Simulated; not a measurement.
# Worked sum: cohesive energy of Au (fcc, Fm-3m) (energy to part it into free atoms)

This concerns the cohesive energy of Au (fcc, Fm-3m) (energy to part it into free atoms). Reaction: Au (fcc) → Au (atom). The value is per atom of the solid.

An isolated Au atom (doublet) in a box of 11 × 11 × 12 Å.

Setting: static, neutral cells (PAW) whose structures rest at the PBE level. The program runs with its default PAW set. A dispersion term (D3(BJ), or D4 for r2SCAN) was computed beside these levels and is taken off wherever the name lacks it. The runs are scalar-relativistic, without spin-orbit coupling.

Total energies of the cells in eV, at zero smearing width. They compare only within one column; the weights balance every element.

```json
[
 {"cell": "Au (fcc)", "atoms": "1", "weight": "−1", "PBE": "-13149.32843"},
 {"cell": "Au (atom)", "atoms": "1", "weight": "+1", "PBE": "-13146.28188"}
]
```

PBE: − (-13149.32843) + (-13146.28188) = 3.047 eV; dividing by the one atom gives 3.05 eV/atom.
